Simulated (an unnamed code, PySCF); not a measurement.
Species: C₅H₁₁S (charge 0, doublet). It need not be the lowest isomer of its formula. 
Geometry from a B3LYP-D3(BJ)/def2-TZVP (unnamed code) optimisation:
```
C
H 1 1.0918
H 1 1.0921 2 106.72
C 1 1.5242 2 109.41 3 119.14
H 4 1.0921 1 110.27 2 61.55
H 4 1.0932 5 107.06 1 -120.71
C 1 1.5472 2 109.71 3 -117.81
H 7 1.0949 1 108.25 2 -179.07
H 7 1.0951 8 106.81 1 -116.19
C 7 1.4839 8 110.18 9 -119.68
H 10 1.0816 7 120.82 8 154.44
H 10 1.0816 11 117.62 7 -170.83
S 4 1.8186 5 104.65 6 -115.13
C 13 1.8127 4 100.56 5 168.68
H 14 1.0891 13 106.73 4 -175.20
H 14 1.0891 15 108.67 13 120.87
H 14 1.0906 15 108.79 16 119.56
```
Charge 0, spin multiplicity 2.


Wanted: enthalpy of formation at 298 K (from the atomisation energy, B3LYP-D3(BJ)/def2-TZVP harmonic zero-point and thermal terms from PySCF, and the atoms' enthalpies of formation in the G2/97 table; no spin-orbit terms, and no core term in the frozen-core levels), in kJ/mol. Correlated levels leave the core frozen unless marked. Open shells are spin-unrestricted. No spin-orbit coupling. Non-relativistic. The coupled-cluster limit lacks core correlation, which all-electron functionals hold. CBS(X,Y): correlation extrapolated as X^-3; Hartree-Fock from the larger set. [CCSD(T)-MP2]/basis is that difference in the basis named.

| level | program | enthalpy of formation at 298 K (kJ/mol) |
|---|---|---|
| HF/6-31G | unnamed code | 1963.7 |
| revPBE-D4/def2-TZVPD | unnamed code + dftd4 | 109.7 |
| r2SCAN/def2-TZVPD | unnamed code | 85.7 |
| r2SCAN-D3(BJ)/def2-TZVPD | unnamed code + dftd3 | 74.7 |

Q: Predict the RI-MP2/CBS(cc-pV(T+d)Z,cc-pV(Q+d)Z)+[CCSD(T)-MP2]/cc-pV(T+d)Z result (unnamed code).

A: 107.4 kJ/mol, so r2SCAN-D3(BJ)/def2-TZVPD differs from it by -32.7 kJ/mol.
